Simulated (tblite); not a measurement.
**C3H6O2 (1,3-dioxolane) at GFN2-xTB**

Aim: the energy difference between two shapes of C3H6O2 (1,3-dioxolane) at GFN2-xTB, from 2 runs. The job is set up through a Python script.

The results are computed with tblite 0.8.0.

18 further runs of the same task are left out: 18 set aside as unsound or not needed.

## 1. The molecule

C3H6O2: 11 atoms, total charge 0, spin state singlet. SMILES: `C1COCO1`. Geometry: optimised at GFN2-xTB. This is one conformer, not always the lowest.

Bond lengths: C1–C2 1.547 Å, C2–O3 1.414 Å, O3–C4 1.397 Å, C1–O5 1.414 Å, C4–O5 1.397 Å, C1–H6 1.097 Å, C1–H7 1.091 Å, C2–H8 1.091 Å, C2–H9 1.097 Å, C4–H10 1.110 Å, C4–H11 1.092 Å. Some angles: C1–C2–O3 104.2°, C2–C1–O5 104.2°, C2–O3–C4 105.6°, O3–C4–O5 106.6°, C1–O5–C4 105.6°, C1–C2–H8 113.3°, C1–C2–H9 111.1°, O3–C2–H8 108.0°, O3–C2–H9 110.5°, C2–C1–H6 111.1°.

## 2. The harmonic vibrations at GFN2-xTB

File input.xyz:

```xyz
11
start geometry
C      0.034863     0.989509    -0.431340
C     -0.039175    -0.456120    -0.978109
O     -0.422205    -1.230923     0.140932
C     -0.070828    -0.473497     1.261101
O     -0.314426     0.862544     0.932882
H      1.047892     1.398938    -0.532467
H     -0.680805     1.665788    -0.900372
H     -0.795762    -0.586369    -1.752754
H      0.936106    -0.785349    -1.358155
H      1.000413    -0.622667     1.510075
H     -0.696052    -0.761864     2.108216
```

File job.py:

```python
import json
import numpy as np
from tblite.interface import Calculator
from tblite.interface import symbols_to_numbers
from ase.data import atomic_masses

symbols = list(map(str, np.loadtxt("input.xyz", skiprows=2, usecols=0, dtype=str, ndmin=1)))
numbers = np.array(symbols_to_numbers(symbols))
positions = np.loadtxt("input.xyz", skiprows=2, usecols=(1, 2, 3), ndmin=2) / 0.529177210903

calculator = Calculator("GFN2-xTB", numbers, positions, charge=0, uhf=0)
calculator.set("verbosity", 0)
calculator.set("accuracy", 0.01)
wfn = calculator.singlepoint()
h = 0.005  # bohr
n = positions.size
H, D = np.zeros((n, n)), np.zeros((n, 3))
for a in range(n):
    g, d = [], []
    for sign in (1, -1):
        x = positions.ravel().copy()
        x[a] += sign * h
        calculator.update(x.reshape(-1, 3))
        y = calculator.singlepoint()
        g.append(y.get('gradient').ravel())
        d.append(y.get('dipole'))
    H[a], D[a] = (g[0] - g[1]) / (2 * h), (d[0] - d[1]) / (2 * h)
mass = np.repeat(atomic_masses[numbers], 3)
H = (H + H.T) / 2 / np.sqrt(np.outer(mass, mass))
# project out translations and rotations
com = positions - atomic_masses[numbers] @ positions / atomic_masses[numbers].sum()
T = [np.tile(v, len(numbers)) for v in np.eye(3)] + [np.cross(com, v).ravel() for v in np.eye(3)]
U, sv, _ = np.linalg.svd((np.array(T) * np.sqrt(mass)).T)
Q = U[:, (sv > 1e-3 * sv.max()).sum():]
w, V = np.linalg.eigh(Q.T @ H @ Q)
freq = np.sign(w) * np.sqrt(np.abs(w)) * 5140.487
inten = (((Q @ V).T / np.sqrt(mass)) @ D) ** 2
inten = inten.sum(axis=1) * 974.88
print(f"E = {wfn.get('energy'):.8f} Eh, max gradient {np.abs(wfn.get('gradient')).max():.2e} Eh/bohr")
print("mode   frequency/cm^-1   IR/(km/mol)")
for i, (v, s) in enumerate(zip(freq, inten), 1):
    print(f"{i:4d} {v:14.2f} {s:14.3f}")
zpe = freq[freq > 0].sum() / 2 / 219474.63
print(f"imaginary modes: {(freq < -10).sum()}, zero-point energy {zpe:.6f} Eh = {zpe * 2625.4996:.4f} kJ/mol")
out = {k: np.asarray(wfn.get(k)).tolist() for k in ("energy", "gradient", "charges", "dipole", "orbital-energies", "orbital-occupations")}
out.update(symbols=symbols, positions=(positions * 0.529177210903).tolist(), frequencies=freq.tolist(), intensities=inten.tolist(), zpe=zpe)
json.dump(out, open("results.json", "w"))
```

Run with:

```
$ python job.py
```

The log of the run:

```text
E = -17.60479146 Eh, max gradient 2.66e-05 Eh/bohr
mode   frequency/cm^-1   IR/(km/mol)
   1          65.76          3.658
   2         264.04         20.174
   3         713.93          4.392
   4         713.99          5.843
   5         850.65          0.968
   6         957.93        115.269
   7         973.13         17.356
   8         998.43          7.222
   9        1063.99         26.071
  10        1066.59         96.026
  11        1105.94          2.516
  12        1115.00         73.849
  13        1163.56          0.276
  14        1189.92         18.795
  15        1213.80          8.714
  16        1282.48          6.417
  17        1285.60          0.525
  18        1309.75         18.289
  19        1466.93          0.383
  20        1477.18          3.619
  21        1486.71          0.550
  22        2760.86        107.635
  23        2891.35         10.516
  24        2903.12         89.140
  25        2983.56          8.143
  26        2989.20         15.630
  27        2991.79         42.540
imaginary modes: 0, zero-point energy 0.089498 Eh = 234.9777 kJ/mol
```

Wall time 0.34 s (1 thread of Arm Neoverse V1, shared host).

## 3. The distorted shape: energy and gradient at GFN2-xTB

File xtb_job.py:

```python
"""GFN2-xTB energy and gradient"""
import json
import numpy as np
from tblite.interface import Calculator

symbols = ["C", "C", "O", "C", "O", "H", "H", "H", "H", "H", "H"]
numbers = np.array([6, 6, 8, 6, 8, 1, 1, 1, 1, 1, 1])
positions = np.array([  # bohr
    [0.205717, 1.947590, -0.601252],
    [0.164786, -0.777263, -1.547608],
    [-0.936622, -2.098465, 0.492786],
    [0.047188, -0.897695, 2.623074],
    [0.166940, 1.699922, 2.069139],
    [1.899876, 2.968193, -1.201732],
    [-1.467181, 3.003682, -1.202469],
    [-1.167775, -1.107682, -3.476548],
    [2.085296, -1.476519, -1.912741],
    [1.957588, -1.615905, 3.051645],
    [-1.217397, -1.214829, 4.222104],
])

calculator = Calculator("GFN2-xTB", numbers, positions, charge=0, uhf=0)
calculator.set("accuracy", 0.1)
calculator.add("spin-polarization", 1.0)
result = calculator.singlepoint()

print(f"Energy: {result.get('energy'):.8f} Eh")
eps = np.atleast_2d(result.get("orbital-energies")) * 27.211386
occ = np.atleast_2d(result.get("orbital-occupations"))
filled = occ.sum(axis=0) if eps.shape[0] == 1 else occ[0]
homo = np.nonzero(filled > 0.5)[0].max()
print("  MO   occupation   energy/eV")
for i in range(max(0, homo - 4), min(eps.shape[1], homo + 5)):
    print(f"{i + 1:4d} {filled[i]:10.4f} {eps[0, i]:12.4f}")
mu = result.get("dipole") * 2.541746
print(f"|mu|: {np.linalg.norm(mu):.4f} D, components " + " ".join(f"{c:.4f}" for c in mu))
q = result.get("charges")
g = result.get("gradient")
print("atom     charge      dE/dx        dE/dy        dE/dz   (Eh/bohr)")
for i, s in enumerate(symbols):
    print(f"{s:<2}{i + 1:<3} {q[i]:9.4f} {g[i, 0]:12.7f} {g[i, 1]:12.7f} {g[i, 2]:12.7f}")
print(f"gradient norm {np.linalg.norm(g):.6f} Eh/bohr")
out = {k: np.asarray(result.get(k)).tolist() for k in ("energy", "gradient", "charges", "dipole", "orbital-energies", "orbital-occupations")}
out.update(symbols=symbols, positions=(positions * 0.529177210903).tolist())
json.dump(out, open("results.json", "w"))
```

Run with:

```
$ python xtb_job.py
```

The log of the run:

```text
------------------------------------------------------------
  cycle        total energy    energy error   density error
------------------------------------------------------------
      1     -17.47946395347  -1.7607363E+01   1.5050292E-01
      2     -17.58719653322  -1.0773258E-01   6.3017268E-02
      3     -17.59273819599  -5.5416628E-03   2.1460281E-02
      4     -17.59291792727  -1.7973129E-04   7.3099155E-03
      5     -17.59300436890  -8.6441631E-05   1.3746639E-03
      6     -17.59301871679  -1.4347886E-05   6.3368117E-04
      7     -17.59301900230  -2.8551448E-07   1.5135802E-04
      8     -17.59301921521  -2.1290821E-07   4.2561964E-05
      9     -17.59301921654  -1.3275425E-09   1.2441226E-05
     10     -17.59301921787  -1.3268391E-09   5.1991254E-06
     11     -17.59301921806  -1.9567281E-10   1.1931106E-06
------------------------------------------------------------

 total:                                   0.004 sec
Energy: -17.59301922 Eh
  MO   occupation   energy/eV
  11     1.0000     -13.6976
  12     1.0000     -13.4012
  13     1.0000     -12.9272
  14     1.0000     -11.6447
  15     1.0000     -11.1414
  16     0.0000      -1.5053
  17     0.0000       0.2678
  18     0.0000       0.7285
  19     0.0000       2.7036
|mu|: 1.6234 D, components 1.0219 0.0746 -1.2592
atom     charge      dE/dx        dE/dy        dE/dz   (Eh/bohr)
C 1      0.0763   -0.0005965   -0.0035808    0.0015998
C 2      0.0814    0.0318525    0.0128090    0.0423448
O 3     -0.3095   -0.0017702    0.0006154    0.0044942
C 4      0.2241    0.0039657   -0.0006378    0.0039859
O 5     -0.3251   -0.0002448   -0.0017780   -0.0003790
H 6      0.0452   -0.0005308    0.0000197   -0.0008242
H 7      0.0515    0.0008317   -0.0003244   -0.0007454
H 8      0.0399   -0.0338967   -0.0081383   -0.0504490
H 9      0.0404    0.0027109    0.0003084    0.0023184
H 10     0.0175   -0.0021884    0.0005398   -0.0013268
H 11     0.0583   -0.0001336    0.0001671   -0.0010186
gradient norm 0.082644 Eh/bohr
```

Run time: 0.15 s. Hardware: 1 thread of Arm Neoverse V1, shared host.

## 4. Results

At GFN2-xTB:

| quantity | value |
| --- | --- |
| first shape: total energy | -17.60479 Eh |
| first shape: dipole moment | 1.77 D |
| first shape: HOMO energy | -11.22 eV |
| first shape: LUMO energy | 0.25 eV |
| first shape: HOMO–LUMO gap | 11.47 eV |
| first shape: largest force on an atom | 0.002 eV/Å |
| first shape: lowest harmonic wavenumber | 66 cm⁻¹ |
| first shape: highest harmonic wavenumber | 2992 cm⁻¹ |
| first shape: zero-point energy | 235.0 kJ/mol |
| distorted shape: total energy | -17.59302 Eh |
| distorted shape: dipole moment | 1.62 D |
| distorted shape: HOMO energy | -11.14 eV |
| distorted shape: LUMO energy | -1.51 eV |
| distorted shape: HOMO–LUMO gap | 9.64 eV |
| distorted shape: largest force on an atom | 3.153 eV/Å |
| energy change with the atoms displaced | 0.320 eV |

With the atoms displaced the energy rises by 0.32 eV (30.9 kJ/mol). All 27 modes (first shape) are real, so the shape is a minimum at this level. Mulliken charges (first shape) run from -0.32 on O5 to +0.22 on C4. Mulliken charges (distorted shape) run from -0.33 on O5 to +0.22 on C4.
